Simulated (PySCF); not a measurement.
# Gas-phase XPS of `C1C[C@H]2C[C@@H]12`, computed

Species: C5H8.
Numbering: `[CH2:1]1[CH2:2][C@H:3]2[CH2:4][C@@H:5]12`

Geometry (PBE0-D3(BJ)/def2-SVP, Å), atoms numbered from 1 in this order:
```xyz
13
C5H8 angstrom
C     -0.9351   -0.5720   -0.5910
C     -0.9916    0.6748    0.3340
C      0.5196    0.8257    0.1968
C      1.2049   -0.4245    0.6471
C      0.5752   -0.3968   -0.7087
H     -1.2768   -1.5301   -0.1649
H     -1.4631   -0.4073   -1.5409
H     -1.5507    1.5041   -0.1221
H     -1.3686    0.5232    1.3592
H      1.0577    1.7727    0.1021
H      0.7678   -1.0362    1.4466
H      2.2974   -0.3844    0.6595
H      1.1634   -0.5491   -1.6177
```

Level of theory: delta-SCF UKS SCAN, pcX-2 on the ionised atom, pcseg-1 elsewhere, spin-free X2C (PySCF). Each binding energy is the total energy of the core-ionised species, with the hole localised on one atom, minus that of the ground state; both are solved self-consistently, so orbital relaxation is included.

Question: What binding energy does each computed site have?

Answer: 
```csv
atom(s),environment,level,binding energy (eV),above the level's lowest (eV),count
C1/C2,four-membered-ring carbon,C 1s,290.51,+0.11,2
C3/C5,sp3 carbon at a ring junction,C 1s,290.40,0.00,2
C4,three-membered-ring carbon,C 1s,290.49,+0.09,1
```

The 3 C 1s values lie within 0.11 eV of each other; Gaussian lines of 0.5 eV full width would blend them into one maximum.

Question: Give the binding energy of C 1s of C1/C2 in hartree and in kJ/mol.

Answer: 290.51 eV = 10.6760 Eh = 28030 kJ/mol.

Question: Which photon energy gives electrons from C 1s of C1/C2 a kinetic energy of 50 eV, and what is their de Broglie wavelength?

Answer: hν = 290.51 + 50 = 340.51 eV, recoil neglected; λ = 12.264 Å/√(E/eV) = 1.73 Å.

The first atom of each set that the bonding makes equivalent was ionised and stands for the set. Isolated species at its PBE0-D3(BJ)/def2-SVP geometry, gas phase.

Run time: the PySCF run behind this (13 atoms in its input) took 18 s of wall time on one thread (processor not recorded).
